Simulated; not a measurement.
**Rock-salt NaBr: smallest direct gap on the k points sampled by level of theory**

No measured value is used here.

```json
[
 {"level (code)": "LDA+SOC", "value (eV)": "3.61"},
 {"level (code)": "BLYP", "value (eV)": "4.20"},
 {"level (code)": "PBEsol+SOC", "value (eV)": "3.83"},
 {"level (code)": "RPBE", "value (eV)": "4.45"},
 {"level (code)": "r²SCAN+SOC", "value (eV)": "4.78"},
 {"level (code)": "B3LYP (VWN-RPA form)", "value (eV)": "5.70"},
 {"level (code)": "HSE06+SOC", "value (eV)": "5.19"},
 {"level (code)": "PBE0", "value (eV)": "6.06"},
 {"level (code)": "r²SCAN0", "value (eV)": "6.51"},
 {"level (code)": "Hartree–Fock", "value (eV)": "12.13"},
 {"level (code)": "G0W0@HSE06", "value (eV)": "7.36"},
 {"level (code)": "G0W0@PBE", "value (eV)": "6.76"}
]
```

Computed values are for a static lattice. Spin–orbit coupling is included only where a level's name says +SOC; with heavier elements it mostly lowers gaps and can invert bands.  G0W0@HSE06: GW on a hybrid start was not checked against another program. Values are at the measured cell. Cutoffs and k meshes differ between the levels. The program's density-functional and Hartree–Fock values are scalar-relativistic unless marked +SOC, with PAW data made under PBE.

The program is a quantum-chemistry and plane-wave code.
